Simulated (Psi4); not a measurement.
# H3S+ (SMILES [SH3+]) at CAM-B3LYP/def2-TZVPPD

What is the vertical singlet–triplet gap of H3S+ at CAM-B3LYP/def2-TZVPPD? 

The results are computed with Psi4 1.11.

5 further runs of the same task are left out: 1 that didn't finish, 4 set aside as unsound or not needed.

## Step 1: Starting point

H3S+: 4 atoms, total charge +1, spin state singlet. SMILES: `[SH3+]`. Geometry: relaxed at GFN2-xTB.

Bond lengths: S1–H2 1.356 Å, S1–H3 1.355 Å, S1–H4 1.355 Å. Angles: H2–S1–H3 93.7°, H2–S1–H4 93.7°, H3–S1–H4 93.7°.

## Step 2: The energy at CAM-B3LYP/def2-TZVPPD

calc.py reads:

```python
import psi4

psi4.set_memory('1600 MB')
psi4.set_num_threads(1)
psi4.set_output_file('output.dat', False)

geom = psi4.geometry("""
1 1
S      0.56997919    -0.19069226    -0.84272337
H      1.60252555     0.53086186     1.38772038
H     -0.93380816    -1.96140344     0.23627246
H     -1.23871547     1.62123384    -0.78128837
units bohr
symmetry c1
no_reorient
no_com
""")

psi4.set_options({
    'basis': 'def2-TZVPPD',
    'puream': True,
    'e_convergence': 1e-09,
    'd_convergence': 1e-08,
    'scf_type': 'pk',
    'dft_radial_points': 99,
    'dft_spherical_points': 590,
})

e_tot, wfn = psi4.energy("CAM-B3LYP", return_wfn=True)
psi4.oeprop(wfn, "WIBERG_LOWDIN_INDICES", "MULLIKEN_CHARGES", "DIPOLE", title="CAM-B3LYP")
print(f'total energy {e_tot:.8f} hartree = {e_tot * 27.211386:.5f} eV')
for k, v in sorted(psi4.core.scalar_variables().items()):
    print(f'{k:45s} {v:18.10f}')
```

Run with:

```console
$ python calc.py
```

output.dat:

```text
[...]
  Running in c1 symmetry.
[...]
  Nuclear repulsion =   19.543150808473719
[...]
  Multiplicity = 1
[...]
  Nalpha       = 9
  Nbeta        = 9
[...]
    Number of basis functions: 102
[...]
   @RKS iter   1:  -399.67123621481699    2.55766e-01   2.78120e-03 DIIS/ADIIS
[...]
   @RKS iter   9:  -399.69178275521102   -5.62750e-12   1.67445e-09 DIIS
[...]
    Orbital Energies [Eh]
    ---------------------
    Doubly Occupied:
       1A    -89.293531     2A     -8.370116     3A     -6.331697
       4A     -6.331697     5A     -6.327183     6A     -1.176569
       7A     -0.819332     8A     -0.819302     9A     -0.722061
[...]
  @RKS Final Energy:  -399.69178275521102
   => Energetics <=
    Nuclear Repulsion Energy =             19.5431508084737189
    One-Electron Energy =                -584.1568485834256990
    Two-Electron Energy =                 185.0854861541207868
    DFT Exchange-Correlation Energy =     -20.1635711343797830
    Empirical Dispersion Energy =           0.0000000000000000
    VV10 Nonlocal Energy =                  0.0000000000000000
    Total Energy =                       -399.6917827552110225
[...]
 Multipole Moments:
 ------------------------------------------------------------------------------------
     Multipole            Electronic (a.u.)      Nuclear  (a.u.)        Total (a.u.)
 ------------------------------------------------------------------------------------
 L = 1.  Multiply by 2.5417464519 to convert [e a0] to [Debye]
 Dipole X            :         -8.4288800            8.5496690            0.1207890
 Dipole Y            :          2.8199499           -2.8603839           -0.0404340
 Dipole Z            :         12.4624191          -12.6408695           -0.1784503
 Magnitude           :                                                    0.2192474
[...]
  Mulliken Charges: (a.u.)
   Center  Symbol    Alpha    Beta     Spin     Total
       1     S     7.93906  7.93906  0.00000  0.12188
       2     H     0.35365  0.35365  0.00000  0.29269
       3     H     0.35365  0.35365  0.00000  0.29269
       4     H     0.35363  0.35363  0.00000  0.29273
   Total alpha =  9.00000, Total beta =  9.00000, Total charge =  1.00000
  Wiberg Bond Indices using Orthogonal Lowdin Orbitals:
[...]
```

On the terminal:

```text
Memory set to   1.490 GiB by Python driver.
  Threads set to 1 by Python driver.
total energy -399.69178276 hartree = -10876.16738 eV
CURRENT ENERGY                                   -399.6917827552
CURRENT REFERENCE ENERGY                         -399.6917827552
DD SOLVATION ENERGY                                 0.0000000000
DFT FUNCTIONAL TOTAL ENERGY                      -399.6917827552
DFT TOTAL ENERGY                                 -399.6917827552
DFT VV10 ENERGY                                     0.0000000000
DFT XC ENERGY                                     -20.1635711344
GRID ELECTRONS ALPHA                                8.9999999996
GRID ELECTRONS BETA                                 8.9999999996
GRID ELECTRONS TOTAL                               17.9999999992
NUCLEAR REPULSION ENERGY                           19.5431508085
ONE-ELECTRON ENERGY                              -584.1568485834
PCM POLARIZATION ENERGY                             0.0000000000
PE ENERGY                                           0.0000000000
SCF ITERATION ENERGY                             -399.6917827552
SCF ITERATIONS                                      9.0000000000
SCF TOTAL ENERGY                                 -399.6917827552
TWO-ELECTRON ENERGY                               185.0854861541
XC GRID RADIAL POINTS                              99.0000000000
XC GRID SPHERICAL POINTS                          590.0000000000
XC GRID TOTAL POINTS                           227142.0000000000
```

Run time: 9.3 s. Hardware: 1 thread of Intel Xeon 6975P-C (Granite Rapids), shared host; peak memory 0.84 GiB.

## Step 3: The triplet at the same level

job.dat reads:

```
memory 1600 mb

molecule {
  1 3
  S
  H 1 1.355528
  H 1 1.355461 2 93.70294
  H 1 1.355172 3 93.69046 2 -93.95344
  units angstrom
  symmetry c1
}

set basis def2-TZVPPD
set reference uks
set puream true
set e_convergence 1e-09
set d_convergence 1e-08
set scf_type pk
set dft_radial_points 99
set dft_spherical_points 590
set maxiter 200

e_tot, wfn = energy("cam-b3lyp", return_wfn=True)
print_variables()
```

Run with:

```console
$ psi4 job.dat job.out -n 1
```

job.out:

```text
[...]
  Running in c1 symmetry.
[...]
  Nuclear repulsion =   19.543148066633549
[...]
  Multiplicity = 3
[...]
  Nalpha       = 10
  Nbeta        = 8
[...]
    Number of basis functions: 102
[...]
   @UKS iter   1:  -399.36619719644710    5.60805e-01   2.63109e-03 DIIS/ADIIS
[...]
   @UKS iter  14:  -399.39925893901426   -4.43947e-11   9.38518e-09 DIIS
[...]
   @S^2 Observed:                2.006755191E+00
[...]
    Orbital Energies [Eh]
    ---------------------
    Alpha Occupied:
       1A    -89.363085     2A     -8.429442     3A     -6.400508
       4A     -6.389761     5A     -6.386405     6A     -1.224286
       7A     -0.855097     8A     -0.853501     9A     -0.814560
      10A     -0.436497
    Alpha Virtual:
      11A     -0.255823    12A     -0.207716    13A     -0.119645
      14A     -0.112411    15A     -0.111540    16A     -0.100420
      17A     -0.099387    18A     -0.095345    19A     -0.012219
      20A      0.027600    21A      0.030090    22A      0.046936
      23A      0.048421    24A      0.074573    25A      0.094670
[...]
  @UKS Final Energy:  -399.39925893901426
   => Energetics <=
    Nuclear Repulsion Energy =             19.5431480666335489
    One-Electron Energy =                -583.0893965259456309
    Two-Electron Energy =                 184.3124313545484654
    DFT Exchange-Correlation Energy =     -20.1654418342506361
    Empirical Dispersion Energy =           0.0000000000000000
    VV10 Nonlocal Energy =                  0.0000000000000000
    Total Energy =                       -399.3992589390142598
[...]
 Multipole Moments:
 ------------------------------------------------------------------------------------
     Multipole            Electronic (a.u.)      Nuclear  (a.u.)        Total (a.u.)
 ------------------------------------------------------------------------------------
 L = 1.  Multiply by 2.5417464519 to convert [e a0] to [Debye]
 Dipole X            :         -0.7948492            1.1544838            0.3596346
 Dipole Y            :         -0.8897265            1.0778293            0.1881028
 Dipole Z            :         -0.8149444            1.0102376            0.1952932
 Magnitude           :                                                    0.4503988
[...]
```

Wall time 19 s (1 thread of Intel Xeon 6975P-C (Granite Rapids), shared host); peak memory 0.85 GiB.

## Step 4: What came out

Level: CAM-B3LYP/def2-TZVPPD.

| quantity | value |
| --- | --- |
| singlet: total energy | -399.69178 Eh |
| singlet: HOMO energy | -19.65 eV |
| singlet: LUMO energy | -5.94 eV |
| singlet: HOMO–LUMO gap | 13.70 eV |
| triplet: total energy | -399.39926 Eh |
| triplet: HOMO energy (highest over α and β) | -11.88 eV |
| triplet: ⟨S²⟩ | 2.007 |
| vertical energy of the triplet above the singlet | 7.960 eV |

At this shape the triplet lies 7.96 eV (184 kcal/mol) above the singlet. Mulliken charges (singlet) run from +0.12 on S1 to +0.29 on H4; in a basis this large or diffuse they mean little.
